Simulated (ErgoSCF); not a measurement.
**Two attempts at CH2S− (SMILES [CH2][S-])**

Wanted: the energy of CH2S−, UB3P86(VWN5)/STO-3G.

The results are computed with ErgoSCF 3.8.

### Step 1. The molecule

CH2S−: 4 atoms, total charge -1, spin state doublet. SMILES: `[CH2][S-]`. The shape is that of a GFN2-xTB optimisation.

Bond lengths: C1–S2 1.701 Å, C1–H3 1.088 Å, C1–H4 1.088 Å. Angles: S2–C1–H3 117.7°, S2–C1–H4 117.7°, H3–C1–H4 115.3°.

### Step 2. The input as first written

Contents of input.ego:

```
set_nthreads("env")
molecule_inline
C      0.22831671    -0.34963713     0.07914173
S     -0.66370961     2.38857603     1.50881403
H     -1.20211148    -1.80591677    -0.17343906
H      1.63752328    -0.23302213    -1.41451670
EOF
scf.output_mulliken_pop = 1
J_K.threshold_2el_K = 0.001
spin_polarization = 1
charge = -1
tmpdir = "."
XC.type = "LMG"
basis = "STO-3G"
scf.max_number_of_iterations = 64
scf.convergence_threshold = 1e-06
J_K.threshold_2el_J = 0.001
run "B3P86"
```

On the command line:

```bash
$ ergo < input.ego
```

What it wrote:

```text
INMA ERGO version 3.8
[... 53 lines left out ...]
INDE PURIFICATION CONVERGED after 30 iterations
[... 38 lines left out ...]
INSC nuclearEnergy, energy_2el, energy = 43.011178, 221.536324, -432.304822
[... 39 lines left out ...]
INDE PURIFICATION CONVERGED after 31 iterations
[... 43 lines left out ...]
INDE PURIFICATION CONVERGED after 27 iterations
[... 41 lines left out ...]
INSC nuclearEnergy, energy_2el, energy = 43.011178, 219.676177, -432.416748
[... 41 lines left out ...]
INDE PURIFICATION CONVERGED after 30 iterations
[... 44 lines left out ...]
INDE PURIFICATION CONVERGED after 27 iterations
[... 31 lines left out ...]
INSC SCF: dipole_moment_z [atomic units] =      -1.17054811
[... 10 lines left out ...]
INSC Sum of Mulliken atomic spin densities:       1.0000000
```

On the terminal:

```text
Inline main molecule with 4 atoms.
```

Wall time 12 s (1 thread of Intel Xeon at 2.50GHz (Skylake/Cascade Lake), shared host).

### Step 3. Reading the log

No converged result was reached.

What is wrong: the screening of the two-electron integrals is far too loose. The sound input differs in these keys, not all of which need be the cause: threshold j 1e-12 in place of 0.001; threshold k 1e-12 in place of 0.001.

### Step 4. Second attempt

Contents of input.ego:

```
# single point, CH2S
set_nthreads("env")
molecule_inline
C      0.22831671    -0.34963713     0.07914173
S     -0.66370961     2.38857603     1.50881403
H     -1.20211148    -1.80591677    -0.17343906
H      1.63752328    -0.23302213    -1.41451670
EOF
scf.max_number_of_iterations = 100
charge = -1
tmpdir = "."
spin_polarization = 1
scf.convergence_threshold = 1e-06
XC.type = "LMG"
scf.output_mulliken_pop = 1
basis = "STO-3G"
run "B3P86"
```

On the command line:

```bash
$ ergo input.ego
```

What it wrote:

```text
[...]
INDF Weighted mixed functional:
[...]
INSC Energy   1 =       -393.88286513813
[...]
INDE PURIFICATION CONVERGED after 31 iterations
[...]
INDE PURIFICATION CONVERGED after 28 iterations
[...]
INDE PURIFICATION CONVERGED after 27 iterations
[...]
INDE E(LUMO) - E(HOMO) <=          0.18307587888 =          4.98174847633 eV
[...]
INSC Energy  14 =       -432.37656960232  ( diff     -0.000000000712987 )
[...]
RESC CONVERGED after  14 iterations.
RESC FINAL ENERGY:       -432.37656960232
RESC FINAL <S2> =          0.75109521963
[...]
INSC SCF: dipole_moment_x [atomic units] =       0.21842675
INSC SCF: dipole_moment_y [atomic units] =      -1.16550790
INSC SCF: dipole_moment_z [atomic units] =      -0.97747238
[...]
```

Wall time 4.5 s (1 thread of Intel Xeon at 2.50GHz (Skylake/Cascade Lake), shared host).

### Step 5. Results

Level: UB3P86(VWN5)/STO-3G.

| quantity | value |
| --- | --- |
| total energy | -432.37657 Eh |
| ⟨S²⟩ | 0.751 |
